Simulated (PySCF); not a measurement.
All of these have the formula C3H3NS. The calculation used PySCF, TDDFT CAM-B3LYP/def2-SVPD, vertical, gas phase, core orbitals frozen in the response. Geometries: PBE0-D3(BJ)/def2-SVP; one conformer of each isolated species. Triplets are in the Tamm–Dancoff approximation.

A. `C=CSC#N`
B. `N#CCC=S`
C. `C(C(=S)C)#N`
D. `c1ccsn1`

Lowest singlet levels (six at most, fewer where fewer were computed) with oscillator strengths:

1. 5.73 eV (f 0.128); 5.79 eV (f 0.002); 6.30 eV (f 0.054); 6.30 eV (f 0.000); 6.98 eV (f 0.002); 7.33 eV (f 0.001); T1 4.13 eV
2. 4.93 eV (f 0.000); 6.05 eV (f 0.268); 6.26 eV (f 0.007); 6.85 eV (f 0.009); 6.88 eV (f 0.010); 7.36 eV (f 0.004); T1 3.94 eV
3. 2.10 eV (f 0.000); 5.14 eV (f 0.229); 5.17 eV (f 0.001); 6.44 eV (f 0.008); 6.69 eV (f 0.002); 6.73 eV (f 0.079); T1 1.61 eV
4. 2.39 eV (f 0.000); 6.05 eV (f 0.219); 6.44 eV (f 0.020); 6.48 eV (f 0.048); 6.78 eV (f 0.012); 6.95 eV (f 0.040); T1 1.88 eV

**Question.** Which spectrum belongs to which structure?

**Answer.** 1 = D, 2 = A, 3 = C, 4 = B.
- A: S1 at 4.93 eV, HOMO→LUMO (91%); Löwdin shares by element: HOMO sulfur 39%, carbon 36% or more, nitrogen 12%; LUMO sulfur 38%, carbon 32% or more, nitrogen 20%; HOMO -8.66 and LUMO 0.19 eV.
- B: S1 at 2.39 eV, HOMO→LUMO (99%); S1 has the pattern of n→π* at C=S; HOMO -8.62 and LUMO -1.84 eV.
- C: S1 at 2.10 eV, HOMO→LUMO (99%); S1 has the pattern of n→π* at C=S; HOMO -8.80 and LUMO -2.50 eV; point group Cs, 1 of its 6 listed states under f = 0.0005.
- D: S1 at 5.73 eV, HOMO→LUMO (92%); Löwdin shares by element: HOMO carbon 47%, sulfur 42%; LUMO carbon 37% or more, sulfur 23%, nitrogen 21% (atoms not listed hold the other 19%); HOMO -8.87 and LUMO 0.01 eV; point group Cs, 1 of its 6 listed states under f = 0.0005.

Run times: 4 timed runs behind this (TDDFT CAM-B3LYP/def2-SVPD; inputs of 8 atoms) needed 19 to 64 s of wall time each, on one thread (processor not recorded).
